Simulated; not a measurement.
Reaction (formal loss of a carbene): `C=C(C)CN` → `C=CCN` + `[CH2]` (triplet)

Computed with an electronic-structure code on PBE0-D4/def2-TZVP structures; ΔE is electronic, products minus reactants. CCSD(T)/CBS adds triple-zeta CCSD(T) − MP2 to the extrapolated MP2 energy (def2 sets, frozen cores). This one scheme is used for every species. Triplets are unrestricted, without spin–orbit coupling. One conformer a species, not always the lowest.

```json
{"species": "`C=C(C)CN`", "HF/def2-TZVPP energy (Eh)": "-211.21861"}
{"species": "`C=CCN`", "HF/def2-TZVPP energy (Eh)": "-172.16369"}
{"species": "`[CH2]` (triplet)", "HF/def2-TZVPP energy (Eh)": "-38.93879"}
```

Work out ΔE.

ΔE = (-172.16369) + (-38.93879) − (-211.21861) = 0.11613 Eh = +72.9 kcal/mol. CCSD(T)/CBS gives +109.0 kcal/mol.

Largest T1 diagnostic among the species: 0.011.

From PBE to PBE0 (25 % exact exchange), in def2-TZVPP and without D4, ΔE moves by −1.7 kcal/mol. In def2-TZVPP, CCSD(T) changes the Hartree–Fock value by +33.6 kcal/mol (the triples alone add +2.9 kcal/mol) and MP2 changes it by +37.4 kcal/mol.

Wall-clock times of runs on species here (3 to 14 atoms): PBE0-D4/def2-TZVPP single point (3 runs), 0.5 to 2 s each; CCSD(T)/def2-TZVPP single point (3 runs), 1 s to 2 min each. They ran on 2 to 4 threads of AMD EPYC 7R13 or Intel Xeon Platinum 8488C (where recorded). Some hosts were shared, so the times are rough. The program was a development build.
